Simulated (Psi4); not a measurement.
# SiNH4O (SMILES N[SiH]O) at UB2PLYP/6-311+G(d,p) (density fitting, density fitting for correlation, sweep point 6), part 2 of 2

Psi4 1.11. Earlier steps stand in the parts before.

### Step 3. The singlet cation, same level

job.py reads:

```python
import psi4

psi4.set_memory(1600000000)
psi4.set_num_threads(1)
psi4.set_output_file('output.dat', False)

mol = psi4.geometry("""
1 1
N     -1.31317068     1.03613683    -1.08697047
Si     0.55387873     0.30046645     1.47644302
O      3.06683653    -1.27065185     0.51079297
H     -0.67255353     2.20738909    -2.44681739
H     -3.18570030     1.27216363    -0.81806244
H     -1.13213492    -1.25080972     3.14582708
H      2.79849542    -2.42338478    -0.86738429
units au
symmetry c1
""")

psi4.set_options(dict(basis='6-311+G**', puream=True, scf_type='df', num_frozen_docc=7, dft_radial_points=99, dft_spherical_points=590))

E = psi4.energy('b2plyp', molecule=mol)
print(f'b2plyp energy: {E:.10f} Eh')
for k, v in sorted(psi4.core.scalar_variables().items()):
    print(f'{k:45s} {v:18.10f}')
```

Launch:

```
python job.py
```

output.dat:

```text
Psi4 1.11 release

   => Loading Basis Set <=

    Name: 6-311+G**
    Role: ORBITAL
    Keyword: BASIS

         ---------------------------------------------------------
                                   SCF
                              RKS Reference
                        1 Threads,   1525 MiB Core
         ---------------------------------------------------------

  ==> Geometry <==

    Molecular point group: c1
    Full point group: C1

    Geometry (in Bohr), charge = 1, multiplicity = 1:

       Center              X                  Y                   Z               Mass
    ------------   -----------------  -----------------  -----------------  -----------------
         N           -2.022005134829     0.997510124827    -1.623389985667    14.003074004430
         SI          -0.154955724829     0.261839744827     0.940023504333    27.976926534650
         O            2.358002075171    -1.309278555173    -0.025626545667    15.994914619570
         H           -1.381387984829     2.168762384827    -2.983236905667     1.007825032230
         H           -3.894534754829     1.233536924827    -1.354481955667     1.007825032230
         H           -1.840969374829    -1.289436425173     2.609407564333     1.007825032230
         H            2.089660965171    -2.462011485173    -1.403803805667     1.007825032230

  Running in c1 symmetry.

  Rotational constants: A =      0.80838  B =      0.24625  C =      0.19927 [cm^-1]
  Rotational constants: A =  24234.56987  B =   7382.40499  C =   5974.09148 [MHz]
  Nuclear repulsion =  111.033668838006434

  Charge       = 1
  Multiplicity = 1
  Electrons    = 32
  Nalpha       = 16
  Nbeta        = 16

  ==> Algorithm <==

  SCF Algorithm Type is DF.
  DIIS enabled.
  MOM disabled.
  Fractional occupation disabled.
  Guess Type is SAD.
  Energy threshold   = 1.00e-06
  Density threshold  = 1.00e-06
  Integral threshold = 1.00e-12

  ==> Primary Basis <==

  Basis Set: 6-311+G**
    Blend: 6-311+G**
    Number of shells: 50
    Number of basis functions: 98
    Number of Cartesian functions: 101
    Spherical Harmonics?: true
    Max angular momentum: 2

  ==> DFT Potential <==

   => LibXC <=

    Version 7.1.2

   => Composite Functional: B2PLYP <=

    B2PLYP Double Hybrid Exchange-Correlation Functional

    Deriv               =              1
    GGA                 =           TRUE
    Meta                =          FALSE

    Exchange Hybrid     =           TRUE
    MP2 Hybrid          =           TRUE

   => Exchange Functionals <=

    0.4700     XC_GGA_X_B88

   => Exact (HF) Exchange <=

    0.5300               HF

   => Correlation Functionals <=

    0.7300     XC_GGA_C_LYP

   => MP2 Correlation <=

    0.2700       MP2

   => LibXC Density Thresholds  <==

    XC_GGA_C_LYP:  1.00E-14
    XC_GGA_X_B88:  1.00E-15

   => Molecular Quadrature <=

    Radial Scheme          =       TREUTLER
    Pruning Scheme         =           NONE
    Nuclear Scheme         =       TREUTLER

    Blocking Scheme        =         OCTREE
    BS radius alpha        =              1
    Pruning alpha          =              1
    Radial Points          =             99
    Spherical Points       =            590
    Total Points           =         393764
    Total Blocks           =           2844
    Max Points             =            256
    Max Functions          =             98
    Weights Tolerance      =       1.00E-15

   => Loading Basis Set <=

    Name: (6-311+G** AUX)
    Role: JKFIT
    Keyword: DF_BASIS_SCF

  ==> Integral Setup <==

  DFHelper Memory: AOs need 0.037 GiB; user supplied 0.254 GiB.
  SCF_SUBTYPE=INCORE selected. In-core MEM_DF algorithm will be used.
  Using in-core AOs.

  ==> MemDFJK: Density-Fitted J/K Matrices <==

    J tasked:                   Yes
    K tasked:                   Yes
    wK tasked:                   No
    Memory [MiB]:               259
    Algorithm:                 Core
    Schwarz Cutoff:           1E-12
    Mask sparsity (%):       0.8746
    Fitting Condition:        1E-10

   => Auxiliary Basis Set <=

  Basis Set: (6-311+G** AUX)
    Blend: HEAVY-AUG-CC-PVTZ-JKFIT
    Number of shells: 142
    Number of basis functions: 474
    Number of Cartesian functions: 582
    Spherical Harmonics?: true
    Max angular momentum: 4

  Cached 100.0% of DFT collocation blocks in 0.864 [GiB].

  Minimum eigenvalue in the overlap matrix is 1.7258311300E-03.
  Reciprocal condition number of the overlap matrix is 2.3361925807E-04.
    Using symmetric orthogonalization.

  ==> Pre-Iterations <==

  SCF Guess: Superposition of Atomic Densities via on-the-fly atomic UHF (no occupation information).

   -------------------------
    Irrep   Nso     Nmo
   -------------------------
     A         98      98
   -------------------------
    Total      98      98
   -------------------------

  ==> Iterations <==

                           Total Energy        Delta E     RMS |[F,P]|

   @DF-RKS iter SAD:  -420.84550759596357   -4.20846e+02   0.00000e+00
   @DF-RKS iter   1:  -420.98058648989252   -1.35079e-01   8.62195e-03 ADIIS/DIIS
   @DF-RKS iter   2:  -420.73395538722400    2.46631e-01   1.09439e-02 ADIIS/DIIS
   @DF-RKS iter   3:  -421.25163790475904   -5.17683e-01   1.21841e-03 ADIIS/DIIS
   @DF-RKS iter   4:  -421.25687023252789   -5.23233e-03   7.04649e-04 ADIIS/DIIS
   @DF-RKS iter   5:  -421.25857561509781   -1.70538e-03   1.36028e-04 ADIIS/DIIS
   @DF-RKS iter   6:  -421.25864489277922   -6.92777e-05   3.06717e-05 DIIS
   @DF-RKS iter   7:  -421.25865026973884   -5.37696e-06   3.98851e-06 DIIS
   @DF-RKS iter   8:  -421.25865050925228   -2.39513e-07   1.10168e-06 DIIS
   @DF-RKS iter   9:  -421.25865052980896   -2.05567e-08   3.09707e-07 DIIS
  Energy and wave function converged.

  ==> Post-Iterations <==

   Electrons on quadrature grid:
      Ntotal   =   31.9999997265 ; deviation = -2.735e-07

    Orbital Energies [Eh]
    ---------------------

    Doubly Occupied:

       1A    -67.557436     2A    -19.958446     3A    -15.089559
       4A     -5.954213     5A     -4.211684     6A     -4.207358
       7A     -4.206363     8A     -1.377812     9A     -1.227401
      10A     -0.879196    11A     -0.817910    12A     -0.798285
      13A     -0.702617    14A     -0.670117    15A     -0.630541
      16A     -0.591687

    Virtual:

      17A     -0.326532    18A     -0.151098    19A     -0.148691
      20A     -0.107793    21A     -0.088697    22A     -0.082953
      23A     -0.065500    24A     -0.036101    25A     -0.029249
      26A     -0.010469    27A     -0.002402    28A      0.014406
      29A      0.016370    30A      0.039233    31A      0.041144
      32A      0.088537    33A      0.103818    34A      0.116949
      35A      0.131059    36A      0.146622    37A      0.175310
      38A      0.186986    39A      0.251337    40A      0.316456
      41A      0.365082    42A      0.400110    43A      0.422923
      44A      0.468672    45A      0.550472    46A      0.554860
      47A      0.582072    48A      0.684802    49A      0.699846
      50A      0.736972    51A      0.785336    52A      0.930638
      53A      0.941834    54A      0.955107    55A      0.986146
      56A      1.034218    57A      1.047017    58A      1.104290
      59A      1.124448    60A      1.260989    61A      1.311300
      62A      1.314920    63A      1.377737    64A      1.435839
      65A      1.508232    66A      1.569021    67A      1.692030
      68A      1.833130    69A      1.867457    70A      1.877491
      71A      1.964282    72A      2.302083    73A      2.325085
      74A      2.346709    75A      2.423804    76A      2.489615
      77A      2.525468    78A      2.655245    79A      2.804578
      80A      2.844858    81A      2.927314    82A      3.024798
      83A      3.043614    84A      3.245264    85A      3.762508
      86A      3.785271    87A      4.191408    88A      4.663918
      89A      4.977781    90A      5.027195    91A      5.479477
      92A      5.647213    93A     11.381915    94A     11.491562
      95A     11.534565    96A     35.860757    97A     50.333041
      98A    141.987102

    Final Occupation by Irrep:
              A
    DOCC [    16 ]
    NA   [    16 ]
    NB   [    16 ]

  @DF-RKS Final Energy:  -421.25865052980896

   => Energetics <=

    Nuclear Repulsion Energy =            111.0336688380064345
    One-Electron Energy =                -793.9178170938226913
    Two-Electron Energy =                 279.6325997767637546
    DFT Exchange-Correlation Energy =     -18.0071020507564370
    Empirical Dispersion Energy =           0.0000000000000000
    VV10 Nonlocal Energy =                  0.0000000000000000
    Total Energy =                       -421.2586505298089605

Computation Completed

Properties will be evaluated at   0.000000,   0.000000,   0.000000 [a0]

Properties computed using the SCF density matrix

 Multipole Moments:

 ------------------------------------------------------------------------------------
     Multipole            Electronic (a.u.)      Nuclear  (a.u.)        Total (a.u.)
 ------------------------------------------------------------------------------------

 L = 1.  Multiply by 2.5417464519 to convert [e a0] to [Debye]
 Dipole X            :          1.4757481           -2.4866306           -1.0108825
 Dipole Y            :          0.9139606           -0.1750497            0.7389108
 Dipole Z            :          1.6502203           -1.5405283            0.1096920
 Magnitude           :                                                    1.2569427

 ------------------------------------------------------------------------------------

	total time  =          8 seconds =       0.13 minutes

   => Loading Basis Set <=

    Name: (6-311+G** AUX)
    Role: RIFIT
    Keyword: DF_BASIS_MP2

	 --------------------------------------------------------
	                          DF-MP2
	      2nd-Order Density-Fitted Moller-Plesset Theory
	              RMP2 Wavefunction,   1 Threads

	 --------------------------------------------------------

   => Auxiliary Basis Set <=

  Basis Set: (6-311+G** AUX)
    Blend: HEAVY-AUG-CC-PVTZ-RI
    Number of shells: 133
    Number of basis functions: 479
    Number of Cartesian functions: 603
    Spherical Harmonics?: true
    Max angular momentum: 4

	 --------------------------------------------------------
	                 NBF =    98, NAUX =   479
	 --------------------------------------------------------
	   CLASS    FOCC     OCC    AOCC    AVIR     VIR    FVIR
	   PAIRS       7      16       9      82      82       0
	 --------------------------------------------------------

	-----------------------------------------------------------
	 ==================> DF-MP2 Energies <====================
	-----------------------------------------------------------
	 Reference Energy          =    -421.2586505298089605 [Eh]
	 Singles Energy            =      -0.0000000000000000 [Eh]
	 Same-Spin Energy          =      -0.1466049036778650 [Eh]
	 Opposite-Spin Energy      =      -0.4460652611620062 [Eh]
	 Correlation Energy        =      -0.5926701648398712 [Eh]
	 Total Energy              =    -421.8513206946488481 [Eh]
	-----------------------------------------------------------
	 ================> DF-SCS-MP2 Energies <==================
	-----------------------------------------------------------
	 SCS Same-Spin Scale       =       0.3333333333333333 [-]
	 SCS Opposite-Spin Scale   =       1.2000000000000000 [-]
	 SCS Same-Spin Energy      =      -0.0488683012259550 [Eh]
	 SCS Opposite-Spin Energy  =      -0.5352783133944075 [Eh]
	 SCS Correlation Energy    =      -0.5841466146203624 [Eh]
	 SCS Total Energy          =    -421.8427971444293121 [Eh]
	-----------------------------------------------------------

    B2PLYP Energy Summary
    ---------------------
    DFT Reference Energy                  =  -421.2586505298089605
    Scaled MP2 Correlation                =    -0.1600209445067652
    @Final double-hybrid DFT total energy =  -421.4186714743157154

	total time  =          1 seconds =       0.02 minutes
```

Standard output:

```text
b2plyp energy: -421.4186714743 Eh
B2PLYP DOUBLE-HYBRID CORRECTION ENERGY             -0.1600209445
B2PLYP TOTAL ENERGY                              -421.4186714743
CURRENT ENERGY                                   -421.4186714743
CURRENT REFERENCE ENERGY                         -421.2586505298
DD SOLVATION ENERGY                                 0.0000000000
DFT FUNCTIONAL TOTAL ENERGY                      -421.2586505298
DFT TOTAL ENERGY                                 -421.4186714743
DFT VV10 ENERGY                                     0.0000000000
DFT XC ENERGY                                     -18.0071020508
DOUBLE-HYBRID CORRECTION ENERGY                    -0.1600209445
GRID ELECTRONS ALPHA                               15.9999998632
GRID ELECTRONS BETA                                15.9999998632
GRID ELECTRONS TOTAL                               31.9999997265
NUCLEAR REPULSION ENERGY                          111.0336688380
ONE-ELECTRON ENERGY                              -793.9178170938
PCM POLARIZATION ENERGY                             0.0000000000
PE ENERGY                                           0.0000000000
SCF ITERATION ENERGY                             -421.2586505298
SCF ITERATIONS                                      9.0000000000
SCF TOTAL ENERGY                                 -421.2586505298
TWO-ELECTRON ENERGY                               279.6325997768
XC GRID RADIAL POINTS                              99.0000000000
XC GRID SPHERICAL POINTS                          590.0000000000
XC GRID TOTAL POINTS                           393764.0000000000
```

It took 10 s on 1 thread of Intel Xeon Platinum 8488C (Sapphire Rapids), shared host; peak memory 1.1 GiB.

### Step 4. Results

What follows sums up all 2 parts.

At UB2PLYP/6-311+G** (density fitting, density fitting for correlation, sweep point 6), 7 core orbitals frozen:

| quantity | value |
| --- | --- |
| doublet SiNH4O: total energy | -421.70194 Eh |
| doublet SiNH4O: HOMO energy (SCF part's orbitals) (highest over α and β) | -6.59 eV |
| doublet SiNH4O: LUMO energy (SCF part's orbitals) (lowest over α and β) | -0.70 eV |
| doublet SiNH4O: ⟨S²⟩ | 0.753 |
| singlet cation: total energy | -421.41867 Eh |
| singlet cation: HOMO energy (SCF part's orbitals) | -16.10 eV |
| singlet cation: LUMO energy (SCF part's orbitals) | -8.89 eV |
| singlet cation: HOMO–LUMO gap (SCF part's orbitals) | 7.22 eV |
| vertical ionisation energy (to the singlet cation) | 7.708 eV |

**Reading.** Removing an electron at fixed nuclei costs 7.71 eV (744 kJ/mol). Only the singlet of the ionised species was computed; a triplet could lie lower.
